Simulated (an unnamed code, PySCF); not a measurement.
Species: C$_{5}$H$_{9}$ (charge 0, doublet). It need not be the lowest isomer of its formula. 
Structure (B3LYP-D3(BJ)/def2-TZVP (unnamed code) minimum search):
SMILES: [CH2]C/C=C\C
```xyz
14

C      2.0754     0.8494    -0.0247
C      1.1781    -0.3351    -0.1324
C     -0.1092    -0.0317    -0.8470
C     -1.3404    -0.0500    -0.3414
C     -1.7527    -0.3877     1.0576
H      1.6595     1.8416     0.0831
H      3.1470     0.7298     0.0589
H      0.9698    -0.7412     0.8673
H      1.7039    -1.1391    -0.6614
H      0.0068     0.2525    -1.8887
H     -2.1563     0.2096    -1.0102
H     -0.9077    -0.6135     1.7063
H     -2.3067     0.4422     1.5057
H     -2.4240    -1.2514     1.0661
```
Charge 0, spin multiplicity 2.


Property: enthalpy of formation at 298 K (from the atomisation energy, B3LYP-D3(BJ)/def2-TZVP harmonic zero-point and thermal terms from PySCF, and the atoms' enthalpies of formation in the G2/97 table; no spin-orbit terms, and no core term in the frozen-core levels), in kJ/mol. Correlated levels leave the core frozen unless marked. UHF or UKS for open shells. No spin-orbit coupling. No relativistic terms. The coupled-cluster limit lacks core correlation, which all-electron functionals hold. CBS(X,Y): correlation extrapolated as X^-3; Hartree-Fock from the larger set.

```json
[
 {"level": "PBE-D3(BJ)/def2-TZVPD", "program": "unnamed code + dftd3", "enthalpy of formation at 298 K (kJ/mol)": "56.5"},
 {"level": "PBE-D4/def2-TZVPD", "program": "unnamed code + dftd4", "enthalpy of formation at 298 K (kJ/mol)": "58.8"},
 {"level": "revPBE-D3(BJ)/def2-TZVPD", "program": "unnamed code + dftd3", "enthalpy of formation at 298 K (kJ/mol)": "194.3"},
 {"level": "B97M-V/def2-TZVPD", "program": "unnamed code", "enthalpy of formation at 298 K (kJ/mol)": "179.3"},
 {"level": "PBE0-D3(BJ)/def2-TZVP", "program": "unnamed code + dftd3", "enthalpy of formation at 298 K (kJ/mol)": "127.9"},
 {"level": "PBE0/def2-QZVPP", "program": "unnamed code", "enthalpy of formation at 298 K (kJ/mol)": "143.2"},
 {"level": "BHLYP/def2-TZVPD", "program": "unnamed code", "enthalpy of formation at 298 K (kJ/mol)": "327.5"}
]
```

Q: What does CCSD(T)/CBS(cc-pVTZ,cc-pVQZ) (unnamed code) give?

A: 197.5 kJ/mol
